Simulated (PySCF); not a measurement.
**QCISD(T)/STO-3G run of S2F2 (Thio-thionyl fluoride)**

Aim: the energy change on altering one bond length of S2F2 (Thio-thionyl fluoride) at QCISD(T)/STO-3G, from 2 runs. Input form: a Python script.

The results are computed with PySCF 2.14.0.

**1. The system as given**

S2F2: 4 atoms, total charge 0, spin state singlet. As SMILES, `FS(F)=S`. The coordinates come from a GFN2-xTB relaxation.

Bond lengths: F1–S2 1.681 Å, S2–F3 1.682 Å, S2–S4 1.873 Å. Angles: F1–S2–F3 90.0°, F1–S2–S4 108.4°, F3–S2–S4 108.4°.

**2. The energy at QCISD(T)/STO-3G**

Contents of input.py:

```python
from pyscf import gto, cc

system = gto.Mole()
system.atom = '''
F        0.766610       0.341640       1.237090
S       -0.514710      -0.073220       0.231030
F        0.333030      -1.428520      -0.291570
S       -0.584940       1.160090      -1.176550
'''
system.basis = 'sto-3g'
system.spin = 0
system.max_memory = 1860
system.charge = 0
system.verbose = 3
system.build()

mf = system.RHF()
mf.conv_tol = 1e-10
mf.kernel()
if not mf.converged:
    mf = mf.newton().run(mf.mo_coeff, mf.mo_occ)

mycc = cc.QCISD(mf, frozen=12)
mycc.kernel()
e_t = mycc.qcisd_t()
etot = mycc.e_tot + e_t
print(f'total energy: {etot:.8f} hartree')
```

The run is started by

```bash
$ OMP_NUM_THREADS=1 python input.py
```

What it wrote:

```text
converged SCF energy = -982.243348556635
E(QCISD) = -982.3778443475884  E_corr = -0.1344957909531491
QCISD(T) correction = -0.00650337123333523
total energy: -982.38434772 hartree
```

Run time: 0.88 s. Hardware: 1 thread of Arm Neoverse V1, shared host; peak memory 0.12 GiB.

**3. The distorted shape, same level**

Contents of calc.py:

```python
from pyscf import gto, cc

mol = gto.Mole()
mol.atom = '''
F        1.407249       0.549063       1.740104
S       -0.514710      -0.073220       0.231030
F        0.333030      -1.428520      -0.291570
S       -0.584940       1.160090      -1.176550
'''
mol.spin = 0
mol.basis = 'sto-3g'
mol.max_memory = 1860
mol.verbose = 4
mol.build()

mf = mol.RHF()
mf.conv_tol = 1e-10
mf.kernel()
if not mf.converged:
    mf = mf.newton().run(mf.mo_coeff, mf.mo_occ)

mycc = cc.QCISD(mf, frozen=12)
mycc.kernel()
e_t = mycc.qcisd_t()
energy = mycc.e_tot + e_t
print('E(%s) = %.9f' % ('QCISD(T)', energy))
```

The run is started by

```bash
$ OMP_NUM_THREADS=1 python calc.py
```

What it wrote:

```text
PySCF version 2.14.0

[INPUT] num. atoms = 4
[INPUT] num. electrons = 50
[INPUT] charge = 0
[INPUT] spin (= nelec alpha-beta = 2S) = 0
[INPUT] symmetry False subgroup None
[INPUT] Mole.unit = angstrom
[INPUT] Symbol           X                Y                Z      unit          X                Y                Z       unit  Magmom
[INPUT]  1 F      1.407249000000   0.549063000000   1.740104000000 AA    2.659315199068   1.037578695132   3.288319988260 Bohr   0.0
[INPUT]  2 S     -0.514710000000  -0.073220000000   0.231030000000 AA   -0.972660933575  -0.138365746841   0.436583426558 Bohr   0.0
[INPUT]  3 F      0.333030000000  -1.428520000000  -0.291570000000 AA    0.629335491264  -2.699511563464  -0.550987446139 Bohr   0.0
[INPUT]  4 S     -0.584940000000   1.160090000000  -1.176550000000 AA   -1.105376399303   2.192252379847  -2.223357271857 Bohr   0.0

nuclear repulsion = 209.667178181287
number of shells = 16
number of NR pGTOs = 84
number of NR cGTOs = 28
basis = sto-3g
ecp = {}

******** <class 'pyscf.scf.hf.RHF'> ********
method = RHF
initial guess = minao
damping factor = 0
level_shift factor = 0
DIIS = <class 'pyscf.scf.diis.CDIIS'>
diis_start_cycle = 1
diis_space = 8
diis_damp = 0
SCF conv_tol = 1e-10
SCF conv_tol_grad = None
SCF max_cycles = 50
direct_scf = True
direct_scf_tol = 1e-13
Set gradient conv threshold to 1e-05
Initial guess from minao.
init E= -981.598150818807
  HOMO = -0.325217286859982  LUMO = -0.171987830553597  gap/eV = 4.16959
cycle= 1 E= -981.771074493856  delta_E= -0.173  |g|= 0.463  |ddm|= 2.92
  HOMO = 0.133223423849485  LUMO = 0.149517333503761  gap/eV = 0.44338
cycle= 2 E= -981.417612220285  delta_E= 0.353  |g|= 1.06  |ddm|= 3.57
  HOMO = -0.0994081407188461  LUMO = 0.0213406498214941  gap/eV = 3.28574
cycle= 3 E= -981.974350655108  delta_E= -0.557  |g|= 0.383  |ddm|= 1.56
  HOMO = -0.149866305475479  LUMO = 0.0231580610731987  gap/eV = 4.70823
cycle= 4 E= -982.092921580226  delta_E= -0.119  |g|= 0.0702  |ddm|=    1
  HOMO = -0.170057878582453  LUMO = 0.0573295435748574  gap/eV = 6.18753
cycle= 5 E= -982.094893818753  delta_E= -0.00197  |g|= 0.0547  |ddm|= 0.191
  HOMO = -0.182084293472759  LUMO = 0.0621023768026123  gap/eV = 6.64466
cycle= 6 E= -982.097150166821  delta_E= -0.00226  |g|= 0.0159  |ddm|= 0.176
  HOMO = -0.177399669600593  LUMO = 0.0590128606344655  gap/eV = 6.43311
cycle= 7 E= -982.097524324146  delta_E= -0.000374  |g|= 0.00554  |ddm|= 0.0728
  HOMO = -0.178997991173147  LUMO = 0.0609394296126454  gap/eV = 6.52903
cycle= 8 E= -982.097647075913  delta_E= -0.000123  |g|= 0.00394  |ddm|= 0.0499
  HOMO = -0.179300040044733  LUMO = 0.059968556067023  gap/eV = 6.51083
cycle= 9 E= -982.097730378649  delta_E= -8.33e-05  |g|= 0.00231  |ddm|= 0.0556
  HOMO = -0.179336434024807  LUMO = 0.060108649274913  gap/eV = 6.51563
cycle= 10 E= -982.097753839885  delta_E= -2.35e-05  |g|= 0.00136  |ddm|= 0.0238
  HOMO = -0.179047816954068  LUMO = 0.0601030653360972  gap/eV = 6.50763
cycle= 11 E= -982.097768558533  delta_E= -1.47e-05  |g|= 0.000794  |ddm|= 0.0279
  HOMO = -0.179121267427319  LUMO = 0.0599233259890631  gap/eV = 6.50473
cycle= 12 E= -982.09777112124  delta_E= -2.56e-06  |g|= 0.00029  |ddm|= 0.0105
  HOMO = -0.179060864121767  LUMO = 0.0599729664398806  gap/eV = 6.50444
cycle= 13 E= -982.097771520569  delta_E= -3.99e-07  |g|= 0.00012  |ddm|= 0.00479
  HOMO = -0.179082343416961  LUMO = 0.0599636876688964  gap/eV = 6.50477
cycle= 14 E= -982.097771560513  delta_E= -3.99e-08  |g|= 3.27e-05  |ddm|= 0.00125
  HOMO = -0.179076887765926  LUMO = 0.0599692314330204  gap/eV = 6.50478
cycle= 15 E= -982.097771562632  delta_E= -2.12e-09  |g|= 8.26e-06  |ddm|= 0.00027
  HOMO = -0.179078939580552  LUMO = 0.0599667513923031  gap/eV = 6.50476
cycle= 16 E= -982.097771562712  delta_E= -7.91e-11  |g|= 1.98e-06  |ddm|= 3.93e-05
  HOMO = -0.179078673419303  LUMO = 0.0599669060164379  gap/eV = 6.50476
Extra cycle  E= -982.097771562716  delta_E= -4.77e-12  |g|= 1.13e-06  |ddm|= 5.85e-06
converged SCF energy = -982.097771562716

******** <class 'pyscf.cc.qcisd.QCISD'> ********
QCISD nocc = 13, nmo = 16
frozen orbitals 12
max_cycle = 50
direct = 0
conv_tol = 1e-07
conv_tol_normt = 1e-05
diis_space = 6
diis_start_cycle = 0
diis_start_energy_diff = 1e+09
Init t2, MP2 energy = -982.316543999752  E_corr(MP2) -0.218772437035412
Init E_corr(QCISD) = -0.218772437036769
cycle = 1  E_corr(QCISD) = -0.24650473783089  dE = -0.0277323008  norm(t1,t2) = 0.183205
cycle = 2  E_corr(QCISD) = -0.272044056031319  dE = -0.0255393182  norm(t1,t2) = 0.101924
cycle = 3  E_corr(QCISD) = -0.270076792201093  dE = 0.00196726383  norm(t1,t2) = 0.0419841
cycle = 4  E_corr(QCISD) = -0.277835033186997  dE = -0.00775824099  norm(t1,t2) = 0.031634
cycle = 5  E_corr(QCISD) = -0.278000421860831  dE = -0.000165388674  norm(t1,t2) = 0.0112513
cycle = 6  E_corr(QCISD) = -0.278180342804154  dE = -0.000179920943  norm(t1,t2) = 0.00825783
cycle = 7  E_corr(QCISD) = -0.278360583820521  dE = -0.000180241016  norm(t1,t2) = 0.00452316
cycle = 8  E_corr(QCISD) = -0.278390921141909  dE = -3.03373214e-05  norm(t1,t2) = 0.00342309
cycle = 9  E_corr(QCISD) = -0.278369676665667  dE = 2.12444762e-05  norm(t1,t2) = 0.00273619
cycle = 10  E_corr(QCISD) = -0.278336301355807  dE = 3.33753099e-05  norm(t1,t2) = 0.00141086
cycle = 11  E_corr(QCISD) = -0.278411155280534  dE = -7.48539247e-05  norm(t1,t2) = 0.000930721
cycle = 12  E_corr(QCISD) = -0.278417983210865  dE = -6.82793033e-06  norm(t1,t2) = 0.000627722
cycle = 13  E_corr(QCISD) = -0.27843105442282  dE = -1.3071212e-05  norm(t1,t2) = 0.000466638
cycle = 14  E_corr(QCISD) = -0.278433231593522  dE = -2.1771707e-06  norm(t1,t2) = 0.000425231
cycle = 15  E_corr(QCISD) = -0.278434809726853  dE = -1.57813333e-06  norm(t1,t2) = 0.000408372
cycle = 16  E_corr(QCISD) = -0.278435456908547  dE = -6.47181694e-07  norm(t1,t2) = 0.000368462
cycle = 17  E_corr(QCISD) = -0.2784482516745  dE = -1.2794766e-05  norm(t1,t2) = 0.000316631
cycle = 18  E_corr(QCISD) = -0.2784353040437  dE = 1.29476308e-05  norm(t1,t2) = 0.000249625
cycle = 19  E_corr(QCISD) = -0.278443581552208  dE = -8.27750851e-06  norm(t1,t2) = 0.000176569
cycle = 20  E_corr(QCISD) = -0.27844155226722  dE = 2.02928499e-06  norm(t1,t2) = 0.000102259
cycle = 21  E_corr(QCISD) = -0.278442062545795  dE = -5.10278575e-07  norm(t1,t2) = 6.69911e-05
cycle = 22  E_corr(QCISD) = -0.278441296981786  dE = 7.65564009e-07  norm(t1,t2) = 5.20025e-05
cycle = 23  E_corr(QCISD) = -0.278440706570983  dE = 5.90410803e-07  norm(t1,t2) = 4.03592e-05
cycle = 24  E_corr(QCISD) = -0.278439978287681  dE = 7.28283302e-07  norm(t1,t2) = 2.7416e-05
cycle = 25  E_corr(QCISD) = -0.27844089700065  dE = -9.18712968e-07  norm(t1,t2) = 1.65025e-05
cycle = 26  E_corr(QCISD) = -0.278440729318852  dE = 1.67681797e-07  norm(t1,t2) = 1.28221e-05
cycle = 27  E_corr(QCISD) = -0.278441369833586  dE = -6.40514734e-07  norm(t1,t2) = 9.13799e-06
cycle = 28  E_corr(QCISD) = -0.27844131634309  dE = 5.34904965e-08  norm(t1,t2) = 6.08906e-06
QCISD converged
E(QCISD) = -982.3762128790595  E_corr = -0.2784413163430898
QCISD(T) correction = -0.0210855183307038
E(QCISD(T)) = -982.397298397
```

Run time: 0.98 s. Hardware: 1 thread of Arm Neoverse V1, shared host; peak memory 0.12 GiB.

**4. Results**

At QCISD(T)/STO-3G, 12 core orbitals frozen:

```
                                                         quantity          value
                                        first shape: total energy  -982.38435 Eh
                first shape: dipole moment (Hartree–Fock density)         2.22 D
                 first shape: HOMO energy (Hartree–Fock orbitals)       -5.78 eV
                 first shape: LUMO energy (Hartree–Fock orbitals)        6.63 eV
               first shape: HOMO–LUMO gap (Hartree–Fock orbitals)       12.41 eV
        first shape: correlation energy (12 core orbitals frozen)     -141.0 mEh
                                      first shape: (T) correction      -6.50 mEh
                                       first shape: T1 diagnostic          0.023
                                    distorted shape: total energy  -982.39730 Eh
            distorted shape: dipole moment (Hartree–Fock density)         1.70 D
             distorted shape: HOMO energy (Hartree–Fock orbitals)       -4.87 eV
             distorted shape: LUMO energy (Hartree–Fock orbitals)        1.63 eV
           distorted shape: HOMO–LUMO gap (Hartree–Fock orbitals)        6.50 eV
    distorted shape: correlation energy (12 core orbitals frozen)     -299.5 mEh
                                  distorted shape: (T) correction     -21.09 mEh
                                   distorted shape: T1 diagnostic          0.035
energy change with the F1–S2 bond stretched from 1.681 to 2.522 Å      -0.352 eV
```

In words: One bond (distorted shape) is far stretched, which a spin-restricted single reference describes badly; perturbation theory on it can break down and give far too much correlation. With the F1–S2 bond stretched from 1.681 to 2.522 Å the energy falls by 0.35 eV (8.1 kcal/mol). The first shape isn't relaxed at this level, so the change isn't measured from a minimum. A restricted reference can't describe the breaking bond well at this length. The minimal basis adds a large error of its own. The T1 diagnostic (first shape) of 0.023 is above the customary mark for such species, so a single reference may not serve. The triples (first shape) make up 4.6 % of the correlation energy. The T1 diagnostic (distorted shape) of 0.035 is above the customary mark for such species, so a single reference may not serve. The triples (distorted shape) make up 7.0 % of the correlation energy.
